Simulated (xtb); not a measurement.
CCl₄, charge -1, doublet, at the geometry of the source list (a state made from the parent by changing its charge; the spin is typed, not shown lowest); GFN2-xTB (xtb).

Here is a job for xtb.
```
$ xtb mol.xyz --gfn 2 --chrg -1 --uhf 1 --ohess --json

# file mol.xyz
5

Cl     1.34770000    -1.14200000    -0.09100000
C      0.00000000     0.00000000     0.00000000
Cl     0.62720000     1.65390000    -0.00550000
Cl    -1.06420000    -0.23160000    -1.39380000
Cl    -0.91080000    -0.28030000     1.49020000
```

It wrote (shortened):

```
   ID    Z sym.   atoms
    1   17 Cl     1, 3-5
    2    6 C      2

           -------------------------------------------------
          |                Calculation Setup                |
           -------------------------------------------------

           -------------------------------------------------
          |                 G F N 2 - x T B                 |
           -------------------------------------------------

          ...................................................
          :                      SETUP                      :
          :.................................................:
          :  # basis functions                  44          :
          :  # atomic orbitals                  40          :
          :  # shells                           14          :
          :  # electrons                        33          :
          :  max. iterations                   250          :
          :  Hamiltonian                  GFN2-xTB          :
          :  restarted?                      false          :
          :  GBSA solvation                  false          :
          :  PC potential                    false          :
          :  electronic temp.          300.0000000     K    :
          :  accuracy                    1.0000000          :
          :  -> integral cutoff          0.2500000E+02      :
          :  -> integral neglect         0.1000000E-07      :
          :  -> SCF convergence          0.1000000E-05 Eh   :
          :  -> wf. convergence          0.1000000E-03 e    :
          :  Broyden damping             0.4000000          :
          :  net charge                         -1          :
          :  unpaired electrons                  1          :
          ...................................................

 iter      E             dE          RMSdq      gap      omega  full diag
   1    -20.2632056 -0.202632E+02  0.795E+00    2.41       0.0  T
   2    -20.4522279 -0.189022E+00  0.623E+00    1.86       1.0  T
   3    -20.5145152 -0.622874E-01  0.309E+00    2.13       1.0  T
   4    -20.5133017  0.121359E-02  0.943E-01    2.15       1.0  T
   5    -20.5132785  0.231700E-04  0.833E-01    2.31       1.0  T
   6    -20.5161727 -0.289426E-02  0.878E-02    2.25       1.0  T
   7    -20.5161916 -0.188954E-04  0.355E-02    2.25       1.3  T
   8    -20.5161948 -0.315224E-05  0.211E-02    2.25       2.1  T
   9    -20.5161970 -0.215864E-05  0.130E-03    2.25      34.4  T
[...]
         :: total energy             -20.499570534860 Eh    ::
 * total energy  :   -20.4995705 Eh     change       -0.5684342E-13 Eh
 * total energy  :   -20.5184278 Eh     change       -0.1885724E-01 Eh
 * total energy  :   -20.5253140 Eh     change       -0.6886183E-02 Eh
 * total energy  :   -20.5257344 Eh     change       -0.4204230E-03 Eh
 * total energy  :   -20.5257403 Eh     change       -0.5881666E-05 Eh
 * total energy  :   -20.5257417 Eh     change       -0.1471331E-05 Eh
   *** GEOMETRY OPTIMIZATION CONVERGED AFTER 6 ITERATIONS ***
         :: total energy             -20.525741731008 Eh    ::
[...]

    mode    ω/cm⁻¹     T·S(HO)/kcal·mol⁻¹    T·S(FR)/kcal·mol⁻¹   T·S(vib)
   ------------------------------------------------------------------------
       1    130.62    -0.87562 ( 97.90%)    -0.77196 (  2.10%)    -0.87344
       2    130.64    -0.87555 ( 97.90%)    -0.77192 (  2.10%)    -0.87337
   ------------------------------------------------------------------------

   temp. (K)  partition function   enthalpy   heat capacity  entropy
                                   cal/mol     cal/K/mol   cal/K/mol   J/K/mol
 298.15  VIB   10.2                 1746.266     10.074     10.453
         ROT  0.405E+05              888.752      2.981     24.063
         INT  0.412E+06             2635.018     13.055     34.516
         TR   0.185E+28             1481.254      4.968     40.983
         TOT                        4116.2720    18.0228    75.4990   315.8880

       T/K    H(0)-H(T)+PV         H(T)/Eh          T*S/Eh         G(T)/Eh
   ------------------------------------------------------------------------
    298.15    0.655970E-02    0.103809E-01    0.358720E-01   -0.254911E-01
   ------------------------------------------------------------------------

         :::::::::::::::::::::::::::::::::::::::::::::::::::::
         ::                  THERMODYNAMIC                  ::
         :::::::::::::::::::::::::::::::::::::::::::::::::::::
         :: total free energy         -20.551232836024 Eh   ::
         ::.................................................::
         :: total energy              -20.525741731008 Eh   ::
         :: zero point energy           0.003821226724 Eh   ::
         :: G(RRHO) w/o ZPVE           -0.029312331740 Eh   ::
         :: G(RRHO) contrib.           -0.025491105016 Eh   ::
         :::::::::::::::::::::::::::::::::::::::::::::::::::::
imag cut-off (cm-1) :    5.00
 found            3  significant imaginary frequencies
 writing imag mode distorted coords to xtbhess.xyz
 for further optimization.

optimized geometry written to: xtbopt.xyz

           -------------------------------------------------
          | TOTAL ENERGY              -20.525741731008 Eh   |
          | TOTAL ENTHALPY            -20.515360807327 Eh   |
          | TOTAL FREE ENERGY         -20.551232836024 Eh   |
          | GRADIENT NORM               0.000029547564 Eh/α |
          | HOMO-LUMO GAP               2.584613767904 eV   |
           -------------------------------------------------

normal termination of xtb
```
